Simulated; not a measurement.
Input:

Input:
```yaml
crystal:
  periodic: [false, false, false]
  atoms:
    - {symbol: Si, position_ang: [0.00223457, -0.00101284, 0.09492492]}
    - {symbol: H, position_ang: [0.00260731, 1.28256971, -0.65129472]}
    - {symbol: H, position_ang: [-0.03389125, -1.26838990, -0.67765412]}
basis:
  gaussian:
    orbitals: def2-TZVPD
hamiltonian:
  xc: {name: wB97X}
magnetization: {spin_polarized: true, initial_magnetization: 2}
```

### Question
What final total energy does it print?

### Answer
-290.57282 Eh (unrestricted wB97X/def2-TZVPD) for triplet silylene, SiH2. This is an excited state; the molecule's ground state is a singlet. The basis has 61 functions.
